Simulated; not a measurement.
**Molecular dynamics, step by step**

CH$_{3}$ClNO (SMILES [Cl-].NC=O) (charge -1), singlet, PBE-D4/def2-SVPD. Settings (timestep in fs, temperature in K; T counts 15 degrees of freedom):

```yaml
hamiltonian: {xc: pbe, dispersion: d4}
md: {n_steps: 80, timestep: 0.5, temperature: 500, ensemble: nvt_nose_hoover, seed: 286, initial_velocities: maxwell_boltzmann}
```

Start (the SMILES describes the start alone):

```
7
angstrom
Cl 0.0282 0.3487 -3.1285
N -0.1958 0.2257 -0.0592
C 0.2082 -0.3617 1.0651
O 1.0102 -1.2705 1.1844
H 0.1027 0.0110 -1.0311
H -0.8691 0.9684 0.0062
H -0.2844 0.0783 1.9630
```

```
step  time (fs)  potential energy less the start (meV)  kinetic energy (meV)  T (K)
   0       0.00                                    0.0                 323.1    500
   5       2.50                                   68.4                 255.7    396
  10       5.00                                  167.9                 156.6    242
  15       7.50                                  184.0                 140.2    217
  20      10.00                                  197.8                 127.2    197
  25      12.50                                   74.7                 249.6    386
  30      15.00                                   60.7                 265.0    410
  35      17.50                                   84.0                 242.1    375
  40      20.00                                  160.9                 166.2    257
  45      22.50                                  227.0                 100.8    156
  50      25.00                                  159.5                 168.6    261
  55      27.50                                  103.6                 225.2    348
  60      30.00                                  123.6                 207.2    321
  65      32.50                                  127.1                 204.1    316
  70      35.00                                  224.3                 109.3    169
  75      37.50                                  152.5                 180.8    280
  80      40.00                                  207.8                 127.9    198
```

Step 15, positions (Å) and forces (eV/Å):

| atom | x | y | z | Fx | Fy | Fz |
| --- | --- | --- | --- | --- | --- | --- |
| Cl1 | 0.025 | 0.350 | -3.154 | -0.023 | 0.013 | 0.139 |
| N2 | -0.168 | 0.239 | -0.062 | -1.505 | 1.025 | 1.653 |
| C3 | 0.173 | -0.386 | 1.126 | 1.014 | 0.336 | -2.682 |
| O4 | 1.029 | -1.277 | 1.192 | -0.541 | 0.053 | 0.903 |
| H5 | 0.031 | 0.137 | -1.126 | 0.207 | -0.324 | 0.540 |
| H6 | -0.892 | 0.972 | 0.149 | 0.723 | -0.663 | -0.711 |
| H7 | -0.357 | 0.125 | 1.988 | 0.124 | -0.440 | 0.158 |

Step 30, positions (Å) and forces (eV/Å):

| atom | x | y | z | Fx | Fy | Fz |
| --- | --- | --- | --- | --- | --- | --- |
| Cl1 | 0.022 | 0.351 | -3.177 | -0.022 | 0.000 | 0.220 |
| N2 | -0.170 | 0.264 | -0.016 | -1.363 | 1.252 | -0.491 |
| C3 | 0.176 | -0.395 | 1.092 | 0.517 | -0.374 | 1.538 |
| O4 | 1.036 | -1.286 | 1.225 | -0.631 | 0.463 | -0.288 |
| H5 | 0.083 | 0.098 | -1.039 | 0.182 | -0.118 | 0.189 |
| H6 | -0.916 | 1.005 | 0.069 | 0.935 | -0.992 | -0.036 |
| H7 | -0.386 | -0.018 | 2.064 | 0.382 | -0.231 | -1.132 |

Step 35, positions (Å) and forces (eV/Å):

| atom | x | y | z | Fx | Fy | Fz |
| --- | --- | --- | --- | --- | --- | --- |
| Cl1 | 0.021 | 0.352 | -3.184 | 0.001 | -0.022 | 0.223 |
| N2 | -0.177 | 0.277 | 0.001 | -0.188 | 0.335 | -1.830 |
| C3 | 0.189 | -0.405 | 1.078 | -0.822 | 0.374 | 2.568 |
| O4 | 1.031 | -1.285 | 1.237 | 0.379 | -0.353 | -0.634 |
| H5 | 0.138 | 0.050 | -1.005 | -0.238 | 0.352 | 0.537 |
| H6 | -0.915 | 1.005 | 0.036 | 0.551 | -0.666 | 0.172 |
| H7 | -0.395 | -0.073 | 2.054 | 0.316 | -0.019 | -1.037 |

Last step (80):

```csv
atom,x (Å),y (Å),z (Å)
Cl1,0.0113,0.3565,-3.2339
N2,-0.1103,0.2862,0.0344
C3,0.1558,-0.4485,1.1525
O4,1.0258,-1.2675,1.2536
H5,0.2053,0.2439,-1.0049
H6,-0.9371,0.8225,0.1388
H7,-0.5368,-0.1363,2.0719
```

Hardware: 4 CPU threads of an Arm Neoverse V1, shared host. Wall time about 65 s.
